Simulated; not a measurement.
**CsBeH3: from a trial structure to a relaxed crystal**

The calculation used DFT PBE, scalar-relativistic, plane waves, PAW. Cutoff 420 eV, Γ-centred k mesh, Gaussian smearing, no spin polarisation in the final step.

The start puts CsBeH3 on the sites of a reported CeBPt3 cell (P4mm, No. 99), with Cs in place of Ce, Be in place of B, H in place of Pt, at a guessed volume.

```yaml
crystal:
  lattice:
    - [4.45404, 0.00000, 0.00000]
    - [0.00000, 4.45404, 0.00000]
    - [0.00000, 0.00000, 5.64548]
  atoms:
    - { symbol: Cs, position: [0.00000, 0.00000, 0.00000] }
    - { symbol: Be, position: [0.50000, 0.50000, 0.68000] }
    - { symbol: H, position: [0.50000, 0.50000, 0.12010] }
    - { symbol: H, position: [0.00000, 0.50000, 0.52090] }
    - { symbol: H, position: [0.50000, 0.00000, 0.52090] }
```

Cell and atoms relax at zero pressure; the relaxation can't lower the symmetry of the start. After a coarse first stage the cell is made exact in the group found at 0.06 Å.

Energies over the elements count from the elements' standard structures at the same level (H₂ as a molecule), with no empirical corrections.

Q: What does it relax into?

A: It keeps P4mm (No. 99), but not the shape of the type it started on. Conventional cell: a = 3.560 Å, c = 5.384 Å. Around Cs lie 4 H at 2.76 Å and 4 H at 3.06 Å (next H at 3.39 Å); Be is coordinated by 1 H at 1.40 Å and 4 H at 1.81 Å; around H on Wyckoff site b (1 atom of the primitive cell) lie 1 Be at 1.40 Å; H on Wyckoff site c (2 atoms of the primitive cell) has 2 Be at 1.81 Å.

```cif
data_structure
_symmetry_space_group_name_H-M 'P4mm'
_symmetry_Int_Tables_number 99
_cell_length_a 3.5604
_cell_length_b 3.5604
_cell_length_c 5.3836
_cell_angle_alpha 90.000
_cell_angle_beta 90.000
_cell_angle_gamma 90.000
_cell_volume 68.24
loop_
_atom_site_label
_atom_site_type_symbol
_atom_site_symmetry_multiplicity
_atom_site_Wyckoff_symbol
_atom_site_fract_x
_atom_site_fract_y
_atom_site_fract_z
_atom_site_occupancy
Cs1 Cs 1 a 0.00000 0.00000 0.11978 1
Be1 Be 1 b 0.50000 0.50000 0.64819 1
H1 H 1 b 0.50000 0.50000 0.90788 1
H2 H 2 c 0.00000 0.50000 0.58302 1
```

Q: What are its volume, energy, density and gap?

A: The volume per atom is 13.65 Å³. The density is 3.53 g/cm³, the energy over the elements is 0.06 eV/atom and the gap on the 10×10×8 mesh is 0 eV (a metal).

The final run used a 10×10×8 mesh on its 5-atom cell and 0.10 eV smearing. The k mesh leaves about 4 meV/atom of noise in metals. Symmetry constrained the relaxation, so the result can be a saddle point.

Cost: 4 runs of about 1.9 core-minutes in all, on Arm Neoverse V1 (shared hosts).